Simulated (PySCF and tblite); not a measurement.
The numbers below are computed, except where a source is named.
System: C3H6OS, numbered as in [CH2:1]1[CH2:2][S:3][CH2:4][O:5]1.

For the inversion of the 5-membered ring (1–2–3–4–5): electronic barrier 1.81 kcal/mol, zero-point change -0.47 kcal/mol, thermal and entropy terms at 200 K a further 0.14 kcal/mol (symmetry numbers apart). The minimum is C1, the saddle C1. The path came from a restrained scan, a climbing-image band and a saddle search at GFN2-xTB; energies are BHandHLYP/pcSseg-1 + D3(BJ)//PBE0-D3(BJ)/def2-SVP, thermal terms GFN2-xTB. Rates follow Eyring's equation with the number of equivalent paths and no tunnelling. Programs: tblite and PySCF.

Task: How many equivalent paths lead out of the minimum?

Result: 2: the symmetry number of the minimum is 1, that of the saddle displaced along its mode 1, and since the end is the start again or its mirror image, the same path run backwards is a second way out.

Task: Work out the rate at 200 K.

Result: ΔG‡ = 1.48 kcal/mol; k_B T/h = 4.2×10¹² s⁻¹; exp(−ΔG‡/RT) = 0.024; times 2 gives k = 2×10¹¹ s⁻¹. Wigner's tunnelling factor for the 126i cm⁻¹ mode would be 1.03.

Run time: the calculation behind this (11 atoms in its input) needed 81 s of wall time on one thread of Arm Neoverse V1, with a peak memory of 0.58 GiB. The host was shared with other jobs, which can slow a run.
